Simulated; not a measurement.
For antifluorite Na2Se, LDA (plane waves, PAW) gives:

* **lattice parameter a**: 6.644 Å
* **bulk modulus**: 28.7 GPa
* **cohesive energy**: 3.08 eV/atom
* **band gap at the measured cell**: 1.82 eV
* **formation enthalpy**: -1.076 eV/atom

### Question
What does r²SCAN (plane waves, PAW) give for the same quantities?

### Answer

- lattice constant a: 6.783 Å (grows by 2.1 %)
- bulk modulus: 26.2 GPa (decreases by 8.7 %)
- cohesive energy: 2.83 eV/atom (falls by 0.25 eV/atom)
- band gap at the measured cell: 2.61 eV (goes up by 0.79 eV)
- formation enthalpy: -1.265 eV/atom (moves by -0.189 eV/atom)

Changes are worked out from the printed values.

Unless a cell is named, each level is at its own relaxed cell (LDA 24.44, r²SCAN 26.00 Å³/atom).

Spin–orbit coupling is included only where a level's name says +SOC; with heavier elements it mostly lowers gaps and can invert bands. Density-functional gaps are differences of (generalised) Kohn–Sham levels.

Caveats: an element that serves as reference relaxed to a cell well above its measured volume (r²SCAN). The program's density-functional and Hartree–Fock values are scalar-relativistic unless marked +SOC, with PAW data made under PBE.
